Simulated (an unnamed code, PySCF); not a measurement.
System: C3H3F4, charge 0, multiplicity 2. It need not be the lowest isomer of its formula. SMILES: FC(C[CH]F)(F)F
Geometry from a B3LYP-D3(BJ)/def2-TZVP (unnamed code) optimisation:
```xyz
10

F      2.5970    -0.6610     0.9153
C      1.5671     0.0745     0.4582
C      0.4215    -0.7184    -0.0487
C     -0.8179     0.1245    -0.2545
F     -1.8181    -0.6127    -0.7743
F     -1.2680     0.6589     0.8948
F     -0.5889     1.1467    -1.1075
H      1.8590     1.0404     0.0686
H      0.6466    -1.1980    -1.0115
H      0.1727    -1.5132     0.6578
```
Charge 0, spin multiplicity 2.


Quantity: enthalpy of formation at 298 K (from the atomisation energy, B3LYP-D3(BJ)/def2-TZVP harmonic zero-point and thermal terms from PySCF, and the atoms' enthalpies of formation in the G2/97 table; no spin-orbit terms, and no core term in the frozen-core levels), in kcal/mol. Cores are frozen in the correlated levels unless marked. UHF or UKS for open shells. No spin-orbit coupling. Non-relativistic. The coupled-cluster limit lacks core correlation, which all-electron functionals hold. CBS marks a two-point X^-3 extrapolation of the correlation energy; Hartree-Fock from the larger set.

| level | program | enthalpy of formation at 298 K (kcal/mol) |
|---|---|---|
| HF/STO-3G | unnamed code | 57.8 |
| HF/6-31G | unnamed code | 189.4 |
| revPBE-D3(BJ)/def2-TZVPD | unnamed code + dftd3 | -182.0 |
| B2PLYP-D3(BJ)/def2-TZVPD | unnamed code + dftd3 | -171.4 |
| RI-MP2/CBS(cc-pVTZ,cc-pVQZ) | unnamed code | -213.3 |
| SCS-MP2/cc-pVQZ | unnamed code | -181.6 |

**Question.** Estimate the value at CCSD(T)/CBS(cc-pVTZ,cc-pVQZ) as computed with the unnamed code.

**Answer.** -178.3 kcal/mol, so SCS-MP2/cc-pVQZ differs from it by -3.3 kcal/mol.
